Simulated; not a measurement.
**Nudged elastic band run: CH7AlO**

Input file:

```yaml
crystal:
  periodic: [false, false, false]
  atoms:
    - { symbol: Al, position_ang: [0.065588, -0.079279, 0.019585] }
    - { symbol: H, position_ang: [0.051978, 0.848125, 1.330887] }
    - { symbol: H, position_ang: [1.441644, -0.380412, -0.7466] }
    - { symbol: H, position_ang: [-1.277473, -0.098771, -0.872373] }
    - { symbol: O, position_ang: [-0.174961, -1.831764, 0.973899] }
    - { symbol: C, position_ang: [-0.442078, -2.991845, 0.170727] }
    - { symbol: H, position_ang: [0.369163, -3.04409, -0.556097] }
    - { symbol: H, position_ang: [-0.431022, -3.883513, 0.80238] }
    - { symbol: H, position_ang: [-1.397976, -2.890547, -0.351639] }
    - { symbol: H, position_ang: [-0.839164, -1.746006, 1.67373] }
basis:
  gaussian: { orbitals: "6-31G*" }
hamiltonian:
  xc: pbe0
  dispersion: d4
neb:
  order_check: false
  images: 7
  f_tol: 0.05
  max_iterations: 60
  final_atoms:
    - { symbol: Al, position_ang: [0.24248622, -0.46158259, -0.71423671] }
    - { symbol: H, position_ang: [-0.68890024, -0.17304047, 2.54699733] }
    - { symbol: H, position_ang: [1.50655612, 0.49134715, -0.6801966] }
    - { symbol: H, position_ang: [-1.18066689, -0.09069352, -1.32598917] }
    - { symbol: O, position_ang: [0.45560623, -2.01570376, -0.03903157] }
    - { symbol: C, position_ang: [-0.46900417, -3.06036904, 0.09242794] }
    - { symbol: H, position_ang: [-0.07765201, -3.96839121, -0.38372408] }
    - { symbol: H, position_ang: [-0.63715979, -3.28349121, 1.15444751] }
    - { symbol: H, position_ang: [-1.44358977, -2.82930705, -0.36440538] }
    - { symbol: H, position_ang: [-0.3419767, -0.7068703, 2.15820971] }
  initial_path:
    images:
      - { positions_ang: [[0.065588, -0.079279, 0.019585], [0.051978, 0.848125, 1.330887], [1.441644, -0.380412, -0.7466], [-1.277473, -0.098771, -0.872373], [-0.174961, -1.831764, 0.973899], [-0.442078, -2.991845, 0.170727], [0.369163, -3.04409, -0.556097], [-0.431022, -3.883513, 0.80238], [-1.397976, -2.890547, -0.351639], [-0.839164, -1.746006, 1.67373]] }
      - { positions_ang: [[0.01146274, -0.05930706, -0.00880451], [0.00374293, 0.66376756, 1.45137171], [1.37879387, -0.26538938, -0.7816616], [-1.33315397, -0.11617188, -0.86890103], [-0.10098115, -1.85232046, 0.89846077], [-0.43886259, -3.01869703, 0.15716926], [0.36084561, -3.2589143, -0.38522876], [-0.65012243, -3.76683247, 0.78092974], [-1.2351911, -2.89429277, -0.49604613], [-0.63083492, -1.52994421, 1.69720954]] }
      - { positions_ang: [[-0.04266251, -0.03933512, -0.03719401], [-0.04449213, 0.47941011, 1.57185643], [1.31594375, -0.15036675, -0.81672319], [-1.38883493, -0.13357276, -0.86542907], [-0.0270013, -1.87287693, 0.82302254], [-0.43564718, -3.04554906, 0.14361151], [0.35252821, -3.47373861, -0.21436052], [-0.86922286, -3.65015194, 0.75947947], [-1.0724062, -2.89803854, -0.64045325], [-0.42250584, -1.31388242, 1.72068909]] }
      - { positions_ang: [[-0.09678777, -0.01936318, -0.06558352], [-0.0927272, 0.29505267, 1.69234114], [1.25309362, -0.03534413, -0.85178479], [-1.4445159, -0.15097364, -0.8619571], [0.04697855, -1.89343339, 0.74758431], [-0.43243178, -3.07240108, 0.13005377], [0.34421082, -3.68856291, -0.04349228], [-1.08832329, -3.53347141, 0.73802921], [-0.9096213, -2.9017843, -0.78486038], [-0.21417676, -1.09782062, 1.74416863]] }
      - { positions_ang: [[-0.15091302, 0.00060876, -0.09397302], [-0.14096226, 0.11069522, 1.81282585], [1.19024349, 0.0796785, -0.88684639], [-1.50019687, -0.16837452, -0.85848513], [0.1209584, -1.91398985, 0.67214608], [-0.42921637, -3.09925311, 0.11649603], [0.33589342, -3.90338722, 0.12737596], [-1.30742372, -3.41679088, 0.71657895], [-0.7468364, -2.90553007, -0.9292675], [-0.00584768, -0.88175883, 1.76764818]] }
      - { positions_ang: [[-0.05256321, -0.11493908, -0.24903894], [-0.27794676, 0.0397613, 1.99636872], [1.26932165, 0.18259566, -0.83518394], [-1.42031437, -0.14895427, -0.97536114], [0.20462036, -1.93941833, 0.49435167], [-0.43916332, -3.08953209, 0.11047901], [0.23250706, -3.91963822, -0.00039905], [-1.13985773, -3.38346596, 0.82604609], [-0.92102474, -2.88647432, -0.78805197], [-0.08987993, -0.8380367, 1.86528856]] }
      - { positions_ang: [[0.0457866, -0.23048691, -0.40410487], [-0.41493125, -0.03117262, 2.17991159], [1.3483998, 0.28551282, -0.78352149], [-1.34043188, -0.12953402, -1.09223715], [0.28828232, -1.96484681, 0.31655726], [-0.44911027, -3.07981107, 0.10446199], [0.12912071, -3.93588921, -0.12817406], [-0.97229175, -3.35014104, 0.93551323], [-1.09521308, -2.86741856, -0.64683644], [-0.17391219, -0.79431457, 1.96292894]] }
      - { positions_ang: [[0.14413641, -0.34603475, -0.55917079], [-0.55191574, -0.10210655, 2.36345446], [1.42747796, 0.38842999, -0.73185905], [-1.26054939, -0.11011377, -1.20911316], [0.37194427, -1.99027528, 0.13876284], [-0.45905722, -3.07009006, 0.09844496], [0.02573435, -3.95214021, -0.25594907], [-0.80472577, -3.31681613, 1.04498037], [-1.26940142, -2.8483628, -0.50562091], [-0.25794444, -0.75059243, 2.06056932]] }
      - { positions_ang: [[0.24248622, -0.46158259, -0.71423671], [-0.68890024, -0.17304047, 2.54699733], [1.50655612, 0.49134715, -0.6801966], [-1.18066689, -0.09069352, -1.32598917], [0.45560623, -2.01570376, -0.03903157], [-0.46900417, -3.06036904, 0.09242794], [-0.07765201, -3.96839121, -0.38372408], [-0.63715979, -3.28349121, 1.15444751], [-1.44358977, -2.82930705, -0.36440538], [-0.3419767, -0.7068703, 2.15820971]] }
```

Run as:

```bash
$ dft run input.yaml --threads 1 --pin off --max-ram 2048MiB --backend cpu --events-out ev --progress --plain --runs-dir out
```

Output, in part (warnings, iteration lines, the closing report on the highest movable image, with atoms numbered from 0):

```
NEB end point (image 0): max|allowed force component| = 1.273e-2 eV/Å (the criterion of neb.relax_end_points is 1.000e-2)
NEB end point (image 8): max|allowed force component| = 2.485e-2 eV/Å (the criterion of neb.relax_end_points is 1.000e-2)
NEB iter   1: max|band force component| = 5.460e0 eV/Å  barrier→ = 2.1126 eV  barrier← = 2.2388 eV  Δτ_max = 0.2000 Å  (209 SCF iters)
NEB iter   2: max|band force component| = 2.994e0 eV/Å  barrier→ = 1.0310 eV  barrier← = 1.1573 eV  Δτ_max = 0.2000 Å  (184 SCF iters)
NEB iter   3: max|band force component| = 2.576e0 eV/Å  barrier→ = 0.7467 eV  barrier← = 0.8729 eV  Δτ_max = 0.1206 Å  (181 SCF iters)
NEB iter   4: max|band force component| = 6.794e-1 eV/Å  barrier→ = 0.7303 eV  barrier← = 0.8565 eV  Δτ_max = 0.1798 Å  (160 SCF iters)
NEB iter   5: max|band force component| = 1.078e0 eV/Å  barrier→ = 0.7058 eV  barrier← = 0.8321 eV  CI = image 4  Δτ_max = 0.1996 Å  (163 SCF iters)
NEB iter   6: max|band force component| = 5.632e-1 eV/Å  barrier→ = 0.8329 eV  barrier← = 0.9592 eV  CI = image 4  Δτ_max = 0.1998 Å  (169 SCF iters)
NEB iter   7: max|band force component| = 3.465e-1 eV/Å  barrier→ = 0.8120 eV  barrier← = 0.9382 eV  CI = image 4  Δτ_max = 0.1747 Å  (166 SCF iters)
NEB iter   8: max|band force component| = 3.135e-1 eV/Å  barrier→ = 0.8085 eV  barrier← = 0.9348 eV  CI = image 4  Δτ_max = 0.1615 Å  (157 SCF iters)
NEB iter   9: max|band force component| = 3.155e-1 eV/Å  barrier→ = 0.7951 eV  barrier← = 0.9214 eV  CI = image 4  Δτ_max = 0.0809 Å  (155 SCF iters)
NEB iter  10: max|band force component| = 2.242e-1 eV/Å  barrier→ = 0.7907 eV  barrier← = 0.9170 eV  CI = image 4  Δτ_max = 0.0682 Å  (155 SCF iters)
NEB iter  11: max|band force component| = 1.236e-1 eV/Å  barrier→ = 0.7855 eV  barrier← = 0.9118 eV  CI = image 4  Δτ_max = 0.0577 Å  (158 SCF iters)
NEB iter  12: max|band force component| = 1.330e-1 eV/Å  barrier→ = 0.7831 eV  barrier← = 0.9094 eV  CI = image 4  Δτ_max = 0.0289 Å  (153 SCF iters)
NEB iter  13: max|band force component| = 9.417e-2 eV/Å  barrier→ = 0.7818 eV  barrier← = 0.9080 eV  CI = image 4  Δτ_max = 0.0289 Å  (152 SCF iters)
NEB iter  14: max|band force component| = 4.520e-2 eV/Å  barrier→ = 0.7807 eV  barrier← = 0.9070 eV  CI = image 4  Δτ_max = 0.0402 Å  (147 SCF iters)
NEB iter  15: max|band force component| = 4.563e-2 eV/Å  barrier→ = 0.7798 eV  barrier← = 0.9061 eV  CI = image 4  Δτ_max = 0.0000 Å  (189 SCF iters)
Total energy: -9786.58787813 eV, -359.6504709336 hartree
Atom 0 at     0.147479    -0.270723    -0.206320 Å, force     0.001227     0.001344    -0.001563 eV/Å
Atom 1 at    -0.630773    -0.074010     1.402254 Å, force    -0.003605    -0.001305     0.001995 eV/Å
Atom 2 at     1.497540     0.558863    -0.251448 Å, force    -0.001743    -0.000425    -0.001311 eV/Å
Atom 3 at    -0.978947    -0.275535    -1.329952 Å, force     0.002165    -0.001517    -0.000414 eV/Å
Atom 4 at     0.290390    -1.926394     0.652863 Å, force     0.015499     0.004023     0.010313 eV/Å
Atom 5 at    -0.507036    -3.037593     0.281406 Å, force    -0.013658    -0.016272    -0.005847 eV/Å
Atom 6 at    -0.145452    -3.447636    -0.667675 Å, force    -0.002961     0.002462    -0.001194 eV/Å
Atom 7 at    -0.428283    -3.810367     1.052171 Å, force     0.001677     0.003869    -0.004609 eV/Å
Atom 8 at    -1.563000    -2.759191     0.159609 Å, force     0.002304    -0.001293     0.002260 eV/Å
Atom 9 at    -0.316219    -1.055516     1.351590 Å, force    -0.000905     0.009114     0.000369 eV/Å
Dipole moment:    -0.201111    -0.355258     0.001578 e Å
```

The forces met the threshold. The band force fell under the threshold earlier too, but the program's further tests of the path sent the band on. A vibrational analysis at the climbing image gives one clearly imaginary mode, 1292i cm⁻¹: a first-order saddle point. The orbitals stay closed-shell, which can raise the energy where a bond breaks towards radicals; this wasn't checked here.

Final band (atoms are numbered from 1 in the order of the input):

| image | path coordinate (Å) | energy (kJ/mol) | Al1–H2 (Å) | O5–H10 (Å) | H2–H10 (Å) |
| --- | --- | --- | --- | --- | --- |
| 0 | 0.00 | 0.0 | 1.61 | 0.97 | 2.76 |
| 1 | 0.70 | 0.6 | 1.61 | 0.97 | 2.58 |
| 2 | 1.39 | 2.2 | 1.61 | 0.97 | 2.43 |
| 3 | 2.09 | 13.6 | 1.63 | 0.98 | 1.88 |
| 4 | 2.79 | 75.2 | 1.80 | 1.27 | 1.03 |
| 5 | 3.55 | 2.2 | 2.25 | 2.06 | 0.76 |
| 6 | 4.30 | -11.3 | 2.69 | 2.70 | 0.75 |
| 7 | 5.06 | -12.3 | 2.98 | 2.87 | 0.75 |
| 8 | 5.81 | -12.2 | 3.40 | 2.68 | 0.75 |

Time of the run: 3.9 min on 1 thread of Intel(R) Xeon(R) Platinum 8375C CPU @ 2.90GHz (Ice Lake), with other jobs on the host, peak memory 0.14 GiB.
